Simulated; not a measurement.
## Worked example: C2H3FO + BH2(CH3) → C2H4O + BH(CH3)F

Gas-phase species: C2H3FO `FC1CO1`, singlet; BH2(CH3), singlet; C2H4O (oxirane) `C1CO1`, singlet; BH(CH3)F, singlet. The partners trade F for H: C–F and B–H bonds give way to C–H and B–F.

Shapes, held fixed at every level: PBE0-D4/def2-TZVP. Programs: an electronic-structure code. The zero-point and thermal change to 298 K, harmonic and unscaled (PBE0-D4/def2-TZVP), is +7.8 kJ/mol.

At CCSD(T)/CBS estimate; 1 Eh = 2625.50 kJ/mol:

```
 species  energy (Eh)
  C2H3FO  -252.817362
BH2(CH3)   -65.832552
   C2H4O  -153.626487
BH(CH3)F  -165.102975
```

**Question.** Work out ΔH(298 K) of the reaction at this level.

**Answer.** 
1. Products less reactants: (-153.626487) + (-165.102975) − [(-252.817362) + (-65.832552)] = -0.079548 Eh = -208.9 kJ/mol.
2. With the thermal change: -208.9 + (+7.8) = -201.1 kJ/mol.

Other levels give -207.3 (MP2/def2-SVP) to -190.8 kJ/mol (PBE-D4/def2-TZVPP). No measured value is set beside it here. The CBS estimate extrapolates MP2 from def2-TZVPP and def2-QZVPP and adds CCSD(T) − MP2 in the triple-zeta set, cores frozen.

Time and hardware: 32 timed runs behind this (inputs of 7 atoms) needed 0.55 to 99 s of wall time each (median 2.9 s), on 2 threads of AMD EPYC 7R13 (where recorded), plus one NVIDIA H100 GPU for 2 of the runs. Some hosts and some GPUs were shared, and the program was a development build.
